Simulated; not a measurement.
Trigonal Te, treated with G0W0@HSE06 (plane waves, hard PAW, contour deformation).

The cell has the measured lattice parameters. Conventional cell: a = 4.4511 Å, b = 4.4511 Å, c = 5.9262 Å, α = 90.00°, β = 90.00°, γ = 120.00°.

The quasiparticle gap at Γ at a fixed k mesh 3×3×2:

| response cutoff | value (eV) |
|---|---|
| 150 eV, 779 empty bands | 2.431 |
| 200 eV, 1200 empty bands | 2.426 |
| 250 eV, 1677 empty bands | 2.422 |
| 300 eV, 2204 empty bands | 2.420 |

### Question
Taking the value to converge with the response cutoff E as E^(−3/2), extrapolate from the last two rows.

### Answer
With y = y∞ + c/w and weights w = 3953 and 5196 for the last two rows, y∞ = (w2 y2 − w1 y1)/(w2 − w1) = (5196 × 2.420 − 3953 × 2.422)/1243 = 2.414 eV, which lies 0.006 beyond the last row. Successive pairs of rows give 2.417, 2.412, 2.414. The limit also hangs on the law assumed, so its last digits aren't firm.

The other settings are not extrapolated, so this is the limit in one setting alone.

At the last cutoff the smallest gap on this mesh is 0.61 eV, with an edge away from Γ.

Spin–orbit coupling is not included; with these elements it can move the gap by several tenths of an eV or more.

Note: GW on a hybrid start was not checked against another program.
